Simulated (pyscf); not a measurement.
Optimised with ωB97X-D3(BJ)/def2-SVP in PySCF.

### Question
PBE/def2-TZVP puts the barrier of `[NH2][Zr]([NH2])([NH2])[NH2]` + `[H][H]` -> `[NH3]` + `[NH2][ZrH]([NH2])[NH2]` (four-centre exchange; singlet surface; N–Zr, H–H broken, H–N, H–Zr formed) at 89.9 kJ/mol and the reaction energy at +75.5 kJ/mol, from the separated reactants. What do r²SCAN/def2-TZVP, M06-2X/def2-TZVP, ωB97M-D3(BJ)/def2-TZVP give on the same structures?

### Answer
r²SCAN: ΔE‡ = 90.8 kJ/mol, ΔE = +82.3 kJ/mol; M06-2X: ΔE‡ = 102.5 kJ/mol, ΔE = +88.8 kJ/mol; ωB97M-D3(BJ): ΔE‡ = 99.6 kJ/mol, ΔE = +73.9 kJ/mol. PBE's barrier matches one of them and lies within 12.6 kJ/mol of the others. Its reaction energy lies among theirs. On the product side the descent ends in an adduct with a N–Zr contact (not fully relaxed), 77.2 kJ/mol under the separated species and 91.2 kJ/mol under the saddle at ωB97X-D3(BJ)/def2-TZVP. What is counted as broken (N–Zr) persists as a longer contact in the product adduct; parting that adduct is a step of its own. At the saddle there is also a short H–Zr contact that neither side keeps. This is the saddle that the search found; another between the same sides may lie lower. Elements past Kr carry the def2 core potentials, without spin-orbit coupling.
